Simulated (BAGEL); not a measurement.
**SiO (SMILES O=[Si]): FCI/STO-3G (density fitting with qzvpp-jkfit)**

Aim: the vertical ionisation energy of SiO at FCI/STO-3G (density fitting with qzvpp-jkfit), from 2 runs. 

The calculation is run with BAGEL 1.2.2.

## (1) The molecule

The species is SiO (2 atoms), meant as a singlet with charge 0. SMILES: `O=[Si]`. The shape is that of a PBE0-D4/def2-TZVP optimisation.

Bond lengths: O1–Si2 1.509 Å.

## (2) The energy at FCI/STO-3G (density fitting with qzvpp-jkfit)

Contents of input.json:

```json
{ "bagel" : [

{
  "title" : "molecule",
  "basis" : "sto-3g",
  "df_basis" : "qzvpp-jkfit",
  "angstrom" : true,
  "geometry" : [
    { "atom" : "O", "xyz" : [   -0.640700,    0.231500,   -0.324000 ] },
    { "atom" : "Si", "xyz" : [    0.640700,   -0.231500,    0.324000 ] }
  ]
},
{
  "title" : "hf"
},
{
  "title" : "fci",
  "nstate" : 1,
  "ncore" : 6
}

]}
```

The run is started by

```sh
$ BAGEL_NUM_THREADS=1 BAGEL input.json > input.out
```

The log of the run:

```text
* using 1 threads per process

  ===============================================================
  ===============================================================

  *** Geometry ***

  { "atom" : "O", "xyz" : [     -1.210748,      0.437472,     -0.612271 ] },
  { "atom" : "Si", "xyz" : [      1.210748,     -0.437472,      0.612271 ] },

  Number of auxiliary basis functions:      205

  Since a DF basis is specified, we compute 2- and 3-index integrals:
    o Being stored without compression. Storage requirement is 0.000 GB

  Number of basis functions:       14
  Number of electrons      :       22

    * METHOD: MOLECULE                             0.03

  *** RHF ***

  === Nuclear Repulsion ===
    39.2833323512

      * DIIS with orbital gradients will be used.

  === RHF iteration (sto-3g) ===
      0       -359.21376340          0.05175101           0.00
      1       -359.02954210          0.10027684           0.00
      2       -359.39647727          0.00729055           0.00
      3       -359.39874619          0.00045722           0.00
      4       -359.39876154          0.00009336           0.00
      5       -359.39876291          0.00005870           0.00
      6       -359.39876315          0.00000044           0.00
      7       -359.39876315          0.00000008           0.00
      8       -359.39876315          0.00000000           0.00
    * SCF iteration converged.

    * Permanent dipole moment:
           (   -0.634255,     0.229171,    -0.320741) a.u.

    * METHOD: HF                                   0.04

  ---------------------------
        FCI calculation
  ---------------------------

  Performs exactly the same way as Knowles & Handy 1984 CPL

  o alpha-beta strings
      length:           112
  o size of the space
      determinant space:  3136
      spin-adapted space: 1176

  o single displacement lists (alpha)
      length:          1120
  o single displacement lists (beta)
      length:          1120

     guess   0:   closed 11111...             open ........

  === FCI iteration ===

      0  0      -359.39876315     8.26e-03      0.00
      1  0      -359.51050602     5.03e-03      0.00
      2  0      -359.53882250     2.07e-03      0.00
      3  0      -359.54490314     9.64e-04      0.00
      4  0      -359.54589826     4.61e-04      0.00
      5  0      -359.54610016     1.61e-04      0.00
      6  0      -359.54613835     6.23e-05      0.00
      7  0      -359.54614363     2.66e-05      0.00
      8  0      -359.54614451     1.28e-05      0.00
      9  0      -359.54614472     5.03e-06      0.00
     10  0      -359.54614475     2.14e-06      0.00
     11  0      -359.54614475     7.17e-07      0.00
     12  0      -359.54614475     2.72e-07      0.00
     13  0      -359.54614475     9.30e-08      0.00
     14  0      -359.54614475     3.62e-08      0.00
     15  0      -359.54614475     1.26e-08      0.00
     16  0      -359.54614475     4.64e-09      0.00
     17  0      -359.54614475     1.66e-09      0.00
     18  0      -359.54614475     6.45e-10      0.00
     19  0      -359.54614475     2.68e-10      0.00
    ** throwing out 1 trial vectors **
     20  0 *    -359.54614475     9.44e-11      0.00

     * ci vector, state   0, <S^2> = -0.0000
       22222...    -0.9362843362
       22.222..     0.1252157268
       222.2.2.     0.1252157268
       22ba2ab.     0.0867005491
       22ab2ba.     0.0867005491
       22bb2aa.    -0.0652816134
       22aa2bb.    -0.0652816134
       22b22a..    -0.0532301915
       22a22b..    -0.0532301915
       222a2.b.    -0.0532301915
       222b2.a.    -0.0532301915

    * METHOD: FCI                                  0.03

  ===============================================================
```

Run time: 0.27 s. Hardware: 1 thread of Arm Neoverse V2, shared host.

## (3) The doublet cation

Contents of fci.json:

```json
{ "bagel": [

{
  "title": "molecule",
  "basis": "sto-3g",
  "df_basis": "qzvpp-jkfit",
  "angstrom": true,
  "geometry": [
    { "atom": "O", "xyz": [      -0.640700,       0.231500,      -0.324000 ] },
    { "atom": "Si", "xyz": [       0.640700,      -0.231500,       0.324000 ] }
  ]
},

{
  "title": "hf",
  "charge": 2
},

{
  "title": "fci",
  "nstate": 1,
  "charge": 1,
  "ncore": 6,
  "nspin": 1
}

]}
```

The run is started by

```sh
$ BAGEL_NUM_THREADS=1 BAGEL fci.json > fci.out
```

The log of the run:

```text
* using 1 threads per process

  ===============================================================
  ===============================================================

  *** Geometry ***

  { "atom" : "O", "xyz" : [     -1.210748,      0.437472,     -0.612271 ] },
  { "atom" : "Si", "xyz" : [      1.210748,     -0.437472,      0.612271 ] },

  Number of auxiliary basis functions:      205

  Since a DF basis is specified, we compute 2- and 3-index integrals:
    o Being stored without compression. Storage requirement is 0.000 GB

  Number of basis functions:       14
  Number of electrons      :       22

    * METHOD: MOLECULE                             0.02

  *** RHF ***

  === Nuclear Repulsion ===
    39.2833323512

      * DIIS with orbital gradients will be used.

  === RHF iteration (sto-3g) ===
      0       -358.25931572          0.05226156           0.00
      1       -357.96548635          0.11638137           0.00
      2       -358.41501270          0.01157581           0.00
      3       -358.42427147          0.00341971           0.00
      4       -358.42686311          0.00218494           0.00
      5       -358.42841567          0.00036241           0.00
      6       -358.42842537          0.00007950           0.00
      7       -358.42842691          0.00000842           0.00
      8       -358.42842692          0.00000170           0.00
      9       -358.42842692          0.00000017           0.00
     10       -358.42842692          0.00000001           0.00
    * SCF iteration converged.

    * Permanent dipole moment:
           (   -1.584553,     0.572536,    -0.801303) a.u.

    * METHOD: HF                                   0.04

  ---------------------------
        FCI calculation
  ---------------------------

  Performs exactly the same way as Knowles & Handy 1984 CPL

  o alpha-beta strings
      length:           126
  o size of the space
      determinant space:  3920
      spin-adapted space: 2352

  o single displacement lists (alpha)
      length:          1120
  o single displacement lists (beta)
      length:          1400

     guess   0:   closed 11.11...             open ..1.....

  === FCI iteration ===

      0  0      -359.14966990     5.82e-03      0.00
      1  0      -359.22299076     3.31e-03      0.00
      2  0      -359.24776498     1.81e-03      0.00
      3  0      -359.25387636     9.53e-04      0.00
      4  0      -359.25567531     4.51e-04      0.00
      5  0      -359.25603465     1.94e-04      0.00
      6  0      -359.25608090     1.00e-04      0.00
      7  0      -359.25609563     4.20e-05      0.00
      8  0      -359.25609897     2.27e-05      0.00
      9  0      -359.25609989     9.18e-06      0.00
     10  0      -359.25610004     3.41e-06      0.00
     11  0      -359.25610005     1.53e-06      0.00
     12  0      -359.25610006     6.83e-07      0.00
     13  0      -359.25610006     3.92e-07      0.00
     14  0      -359.25610006     1.80e-07      0.00
     15  0      -359.25610006     7.31e-08      0.00
     16  0      -359.25610006     3.48e-08      0.00
     17  0      -359.25610006     1.81e-08      0.00
     18  0      -359.25610006     6.52e-09      0.00
     19  0      -359.25610006     2.88e-09      0.00
    ** throwing out 1 trial vectors **
     20  0      -359.25610006     1.13e-09      0.00
    ** throwing out 1 trial vectors **
     21  0      -359.25610006     5.77e-10      0.00
    ** throwing out 1 trial vectors **
     22  0      -359.25610006     3.03e-10      0.00
    ** throwing out 1 trial vectors **
     23  0      -359.25610006     1.26e-10      0.00
    ** throwing out 1 trial vectors **
     24  0 *    -359.25610006     4.93e-11      0.00

     * ci vector, state   0, <S^2> = 0.7500
       22a22...     0.9330946834
       22a2b..a     0.1335752666
       2aa22b..     0.1126087429
       22a2a..b     0.1121916823
       22a.2.2.    -0.0808023505
       2.a222..     0.0790985481
       2aa2bb.a     0.0711999419
       22a.22..    -0.0693300951
       2aa2ab.b    -0.0679037283
       2a.22ba.    -0.0581036429
       2ba22a..    -0.0567148216
       2ab22a..     0.0558939213
       2ba2aa.b    -0.0546599120
       2ba2ba.a     0.0542639325
       22aab.2.    -0.0522193231
       22aba.2.    -0.0510240492

    * METHOD: FCI                                  0.04

  ===============================================================
```

It took 0.26 s on 1 thread of Arm Neoverse V2, shared host.

## (4) Summary of results

Level: FCI/STO-3G (density fitting with qzvpp-jkfit), 6 core orbitals frozen.

| quantity | value |
| --- | --- |
| singlet SiO: total energy | -359.54614 Eh |
| doublet cation: total energy | -359.25610 Eh |
| vertical ionisation energy (to the doublet cation) | 7.893 eV |

In words: The vertical ionisation energy comes to 7.89 eV (182 kcal/mol). In a minimal basis such a difference can be off by several eV, whatever the method.
